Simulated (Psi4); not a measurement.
**C2H3FO (acetyl fluoride) at M06-2X/cc-pCVDZ (sweep point 2)**

Wanted: energy and one-electron properties of C2H3FO (acetyl fluoride). 

Program for the calculation: Psi4 1.11.

2 further runs of the same task are left out: 2 set aside as unsound or not needed.

## Step 1: The molecule

C2H3FO: 7 atoms, total charge 0, spin state singlet. As SMILES, `CC(=O)F`. Geometry: relaxed at PBE0-D4/def2-TZVP.

Bond lengths: C1–C2 1.488 Å, C2–O3 1.179 Å, C2–F4 1.351 Å, C1–H5 1.087 Å, C1–H6 1.092 Å, C1–H7 1.092 Å. Angles: C1–C2–O3 129.2°, C1–C2–F4 110.5°, O3–C2–F4 120.2°, C2–C1–H5 109.9°, C2–C1–H6 109.4°, C2–C1–H7 109.4°, H5–C1–H6 110.4°, H5–C1–H7 110.4°, H6–C1–H7 107.3°.

## Step 2: The charge distribution at M06-2X/cc-pCVDZ (sweep point 2)

job.dat

```
memory 1600 mb

molecule {
  C      0.485310     0.015050     0.443640
  C     -0.694890    -0.034350    -0.460580
  O     -1.835410    -0.165690    -0.191770
  F     -0.310690     0.097630    -1.749400
  H      0.165320    -0.091900     1.476660
  H      1.180650    -0.783140     0.176830
  H      1.009710     0.962410     0.304610
  symmetry c1
}

set basis cc-pCVDZ
set reference rks
set puream true
set scf_type pk
set dft_radial_points 99
set dft_spherical_points 590

e, wfn = energy("m06-2x", return_wfn=True)
oeprop(wfn, "DIPOLE", "QUADRUPOLE", "MULLIKEN_CHARGES", "LOWDIN_CHARGES", title="M06-2X")
print_variables()
```

The run is started by

```
psi4 job.dat job.out -n 1
```

job.out:

```text
Psi4 1.11 release

   => Loading Basis Set <=

    Name: CC-PCVDZ
    Role: ORBITAL
    Keyword: BASIS

         ---------------------------------------------------------
                                   SCF
                              RKS Reference
                        1 Threads,   1525 MiB Core
         ---------------------------------------------------------

  ==> Geometry <==

    Molecular point group: c1
    Full point group: C1

    Geometry (in Angstrom), charge = 0, multiplicity = 1:

       Center              X                  Y                   Z               Mass
    ------------   -----------------  -----------------  -----------------  -----------------
         C            1.056134210753     0.030189925589     1.000473197441    12.000000000000
         C           -0.124065789247    -0.019210074411     0.096253197441    12.000000000000
         O           -1.264585789247    -0.150550074411     0.365063197441    15.994914619570
         F            0.260134210753     0.112769925589    -1.192566802559    18.998403162730
         H            0.736144210753    -0.076760074411     2.033493197441     1.007825032230
         H            1.751474210753    -0.768000074411     0.733663197441     1.007825032230
         H            1.580534210753     0.977549925589     0.861443197441     1.007825032230

  Running in c1 symmetry.

  Rotational constants: A =      0.37136  B =      0.32627  C =      0.17944 [cm^-1]
  Rotational constants: A =  11133.02121  B =   9781.26557  C =   5379.46482 [MHz]
  Nuclear repulsion =  119.233300920272825

  Charge       = 0
  Multiplicity = 1
  Electrons    = 32
  Nalpha       = 16
  Nbeta        = 16

  ==> Algorithm <==

  SCF Algorithm Type is PK.
  DIIS enabled.
  MOM disabled.
  Fractional occupation disabled.
  Guess Type is SAD.
  Energy threshold   = 1.00e-06
  Density threshold  = 1.00e-06
  Integral threshold = 1.00e-12

  ==> Primary Basis <==

  Basis Set: CC-PCVDZ
    Blend: CC-PCVDZ
    Number of shells: 41
    Number of basis functions: 87
    Number of Cartesian functions: 91
    Spherical Harmonics?: true
    Max angular momentum: 2

  ==> DFT Potential <==

   => LibXC <=

    Version 7.1.2

   => Composite Functional: M06-2X <=

    Deriv               =              1
    GGA                 =           TRUE
    Meta                =           TRUE

    Exchange Hybrid     =           TRUE
    MP2 Hybrid          =          FALSE

   => Exchange Functionals <=

    1.0000   XC_HYB_MGGA_X_M06_2X

   => Exact (HF) Exchange <=

    0.5400               HF

   => Correlation Functionals <=

    1.0000   XC_MGGA_C_M06_2X

   => LibXC Density Thresholds  <==

    XC_MGGA_C_M06_2X:  1.00E-12
    XC_HYB_MGGA_X_M06_2X:  1.00E-15

   => Molecular Quadrature <=

    Radial Scheme          =       TREUTLER
    Pruning Scheme         =           NONE
    Nuclear Scheme         =       TREUTLER

    Blocking Scheme        =         OCTREE
    BS radius alpha        =              1
    Pruning alpha          =              1
    Radial Points          =             99
    Spherical Points       =            590
    Total Points           =         387951
    Total Blocks           =           2845
    Max Points             =            256
    Max Functions          =             80
    Weights Tolerance      =       1.00E-15

  ==> Integral Setup <==

  Using in-core PK algorithm.
   Calculation information:
      Number of atoms:                   7
      Number of AO shells:              41
      Number of primitives:            111
      Number of atomic orbitals:        91
      Number of basis functions:        87

      Integral cutoff                 1.00e-12
      Number of threads:                 1

  Performing in-core PK
  Using 14657412 doubles for integral storage.
  We computed 342611 shell quartets total.
  Whereas there are 371091 unique shell quartets.

  ==> DiskJK: Disk-Based J/K Matrices <==

    J tasked:                  Yes
    K tasked:                  Yes
    wK tasked:                  No
    Memory [MiB]:              437
    Schwarz Cutoff:          1E-12

  Cached 33.4% of DFT collocation blocks in 0.589 [GiB].

  Minimum eigenvalue in the overlap matrix is 5.1741089363E-03.
  Reciprocal condition number of the overlap matrix is 1.0205319985E-03.
    Using symmetric orthogonalization.

  ==> Pre-Iterations <==

  SCF Guess: Superposition of Atomic Densities via on-the-fly atomic UHF (no occupation information).

   -------------------------
    Irrep   Nso     Nmo
   -------------------------
     A         87      87
   -------------------------
    Total      87      87
   -------------------------

  ==> Iterations <==

                        Total Energy        Delta E     RMS |[F,P]|

   @RKS iter SAD:  -252.49294875140788   -2.52493e+02   0.00000e+00
   @RKS iter   1:  -252.85129064816672   -3.58342e-01   7.24421e-03 DIIS/ADIIS
   @RKS iter   2:  -252.81755224619437    3.37384e-02   8.48722e-03 DIIS/ADIIS
   @RKS iter   3:  -253.00858040673202   -1.91028e-01   1.65978e-03 DIIS/ADIIS
   @RKS iter   4:  -253.01682252707892   -8.24212e-03   2.68082e-04 DIIS/ADIIS
   @RKS iter   5:  -253.01703668382524   -2.14157e-04   8.93479e-05 DIIS
   @RKS iter   6:  -253.01706222817899   -2.55444e-05   3.30351e-05 DIIS
   @RKS iter   7:  -253.01706563079858   -3.40262e-06   1.08515e-05 DIIS
   @RKS iter   8:  -253.01706608027007   -4.49471e-07   2.26300e-06 DIIS
   @RKS iter   9:  -253.01706611395076   -3.36807e-08   3.32621e-07 DIIS
  Energy and wave function converged.

  ==> Post-Iterations <==

   Electrons on quadrature grid:
      Ntotal   =   32.0000000649 ; deviation = 6.490e-08

    Orbital Energies [Eh]
    ---------------------

    Doubly Occupied:

       1A    -25.267658     2A    -19.650557     3A    -10.712701
       4A    -10.576780     5A     -1.384327     6A     -1.199612
       7A     -0.873992     8A     -0.700982     9A     -0.599934
      10A     -0.593861    11A     -0.583591    12A     -0.504303
      13A     -0.498684    14A     -0.472797    15A     -0.440520
      16A     -0.380989

    Virtual:

      17A      0.040978    18A      0.100857    19A      0.153500
      20A      0.165464    21A      0.225307    22A      0.281134
      23A      0.327522    24A      0.466631    25A      0.494711
      26A      0.544474    27A      0.544791    28A      0.560307
      29A      0.660269    30A      0.663341    31A      0.681816
      32A      0.705655    33A      0.765059    34A      0.892943
      35A      0.953118    36A      1.041854    37A      1.067388
      38A      1.078676    39A      1.159925    40A      1.201906
      41A      1.280563    42A      1.358923    43A      1.376579
      44A      1.431593    45A      1.462034    46A      1.554934
      47A      1.608881    48A      1.672940    49A      1.674327
      50A      1.709833    51A      1.816288    52A      1.844654
      53A      1.883458    54A      1.985400    55A      2.149378
      56A      2.177644    57A      2.279023    58A      2.296055
      59A      2.405381    60A      2.444154    61A      2.531372
      62A      2.734616    63A      2.751079    64A      3.121890
      65A      3.265037    66A      3.480744    67A      3.663746
      68A      3.672351    69A      3.849121    70A      4.044812
      71A      4.152881    72A     18.756069    73A     19.184842
      74A     21.636531    75A     21.893110    76A     22.440474
      77A     22.662038    78A     22.709120    79A     22.754555
      80A     33.562988    81A     38.112327    82A     38.189564
      83A     38.687889    84A     42.065174    85A     47.538592
      86A     47.605912    87A     47.690829

    Final Occupation by Irrep:
              A
    DOCC [    16 ]
    NA   [    16 ]
    NB   [    16 ]

  @RKS Final Energy:  -253.01706611395076

   => Energetics <=

    Nuclear Repulsion Energy =            119.2333009202728249
    One-Electron Energy =                -583.2973514449552113
    Two-Electron Energy =                 225.9409076369121010
    DFT Exchange-Correlation Energy =     -14.8939232261804690
    Empirical Dispersion Energy =           0.0000000000000000
    VV10 Nonlocal Energy =                  0.0000000000000000
    Total Energy =                       -253.0170661139507615

Computation Completed

Properties will be evaluated at   0.000000,   0.000000,   0.000000 [a0]

Properties computed using the SCF density matrix

 Multipole Moments:

 ------------------------------------------------------------------------------------
     Multipole            Electronic (a.u.)      Nuclear  (a.u.)        Total (a.u.)
 ------------------------------------------------------------------------------------

 L = 1.  Multiply by 2.5417464519 to convert [e a0] to [Debye]
 Dipole X            :         -2.5787729            3.5622939            0.9835210
 Dipole Y            :          0.0409212            0.0173810            0.0583022
 Dipole Z            :         -4.0093669            4.5284685            0.5191016
 Magnitude           :                                                    1.1136334

 ------------------------------------------------------------------------------------

	total time  =         29 seconds =       0.48 minutes

Properties will be evaluated at   0.000000,   0.000000,   0.000000 [a0]

Properties computed using the M06-2X density matrix

 Multipole Moments:

 ------------------------------------------------------------------------------------
     Multipole            Electronic (a.u.)      Nuclear  (a.u.)        Total (a.u.)
 ------------------------------------------------------------------------------------

 L = 1.  Multiply by 2.5417464519 to convert [e a0] to [Debye]
 Dipole X            :         -2.5787729            3.5622939            0.9835210
 Dipole Y            :          0.0409212            0.0173810            0.0583022
 Dipole Z            :         -4.0093669            4.5284685            0.5191016
 Magnitude           :                                                    1.1136334

 L = 2.  Multiply by 1.3450342976 to convert [e a0^2] to [Debye ang]
 Quadrupole XX       :       -111.5116101           93.9010617          -17.6105484
 Quadrupole XY       :         -7.9202842            7.6281715           -0.2921127
 Quadrupole XZ       :        -12.6925205           14.0212634            1.3287429
 Quadrupole YY       :        -22.2889418            6.6235358          -15.6654060
 Quadrupole YZ       :          5.0713989           -4.8472314            0.2241675
 Quadrupole ZZ       :       -107.4057780           90.5008451          -16.9049329
 Traceless XX        :        -31.1095001           30.2259142           -0.8835860
 Traceless YY        :         58.1131682          -57.0516117            1.0615565
 Traceless ZZ        :        -27.0036680           26.8256976           -0.1779705

 ------------------------------------------------------------------------------------
  Mulliken Charges: (a.u.)
   Center  Symbol    Alpha    Beta     Spin     Total
       1     C     3.03934  3.03934  0.00000 -0.07867
       2     C     2.88922  2.88922  0.00000  0.22156
       3     O     4.09449  4.09449  0.00000 -0.18899
       4     F     4.59874  4.59874  0.00000 -0.19748
       5     H     0.46309  0.46309  0.00000  0.07381
       6     H     0.45756  0.45756  0.00000  0.08488
       7     H     0.45756  0.45756  0.00000  0.08488

   Total alpha = 16.00000, Total beta = 16.00000, Total charge = -0.00000

  Lowdin Charges: (a.u.)
   Center  Symbol    Alpha    Beta     Spin     Total
       1     C     3.04599  3.04599  0.00000 -0.09199
       2     C     3.06241  3.06241  0.00000 -0.12482
       3     O     3.98693  3.98693  0.00000  0.02613
       4     F     4.48951  4.48951  0.00000  0.02098
       5     H     0.47411  0.47411  0.00000  0.05177
       6     H     0.47052  0.47052  0.00000  0.05896
       7     H     0.47052  0.47052  0.00000  0.05896

  Total alpha = 16.00000, Total beta = 16.00000, Total charge = -0.00000

  Variable Map:
  ----------------------------------------------------------------------------
  "CURRENT ENERGY"              =>    -253.017066113951
  "CURRENT REFERENCE ENERGY"    =>    -253.017066113951
  "DD SOLVATION ENERGY"         =>       0.000000000000
  "DFT FUNCTIONAL TOTAL ENERGY" =>    -253.017066113951
  "DFT TOTAL ENERGY"            =>    -253.017066113951
  "DFT VV10 ENERGY"             =>       0.000000000000
  "DFT XC ENERGY"               =>     -14.893923226180
  "GRID ELECTRONS ALPHA"        =>      16.000000032448
  "GRID ELECTRONS BETA"         =>      16.000000032448
  "GRID ELECTRONS TOTAL"        =>      32.000000064896
  "NUCLEAR REPULSION ENERGY"    =>     119.233300920273
  "ONE-ELECTRON ENERGY"         =>    -583.297351444955
  "PCM POLARIZATION ENERGY"     =>       0.000000000000
  "PE ENERGY"                   =>       0.000000000000
  "SCF ITERATION ENERGY"        =>    -253.017066113951
  "SCF ITERATIONS"              =>       9.000000000000
  "SCF TOTAL ENERGY"            =>    -253.017066113951
  "TWO-ELECTRON ENERGY"         =>     225.940907636912
  "XC GRID RADIAL POINTS"       =>      99.000000000000
  "XC GRID SPHERICAL POINTS"    =>     590.000000000000
  "XC GRID TOTAL POINTS"        =>  387951.000000000000

  Array Variable Map:
  ----------------------------------------------------------------------------
  "CURRENT DIPOLE"              =>       0.983521022509 ... 0.519101616833 1 by 3
  "M06-2X DIPOLE"               =>       0.983521022509 ... 0.519101616833 1 by 3
  "M06-2X QUADRUPOLE"           =>     -17.610548424600 ... -16.904932900403 1 by 6
  "SCF DIPOLE"                  =>       0.983521022509 ... 0.519101616833 1 by 3
  "SCF TOTAL ENERGIES"          =>    -252.492948751408 ... -253.017066113951 1 by 10

    Psi4 run time: 0:00:29.09
```

Run time: 31 s. Hardware: 1 thread of Intel Xeon at 2.70GHz, shared host; peak memory 0.96 GiB.

Atomic charges (e):

```csv
atom,Löwdin,Mulliken
C1,-0.092,-0.079
C2,-0.125,+0.222
O3,+0.026,-0.189
F4,+0.021,-0.197
H5,+0.052,+0.074
H6,+0.059,+0.085
H7,+0.059,+0.085
```

## Step 3: Outcome

At M06-2X/cc-pCVDZ (sweep point 2):

```
     quantity          value
 total energy  -253.01707 Eh
dipole moment         2.83 D
  HOMO energy      -10.37 eV
  LUMO energy        1.12 eV
HOMO–LUMO gap       11.48 eV
```

Mulliken charges run from -0.20 on F4 to +0.22 on C2; they depend strongly on the basis.
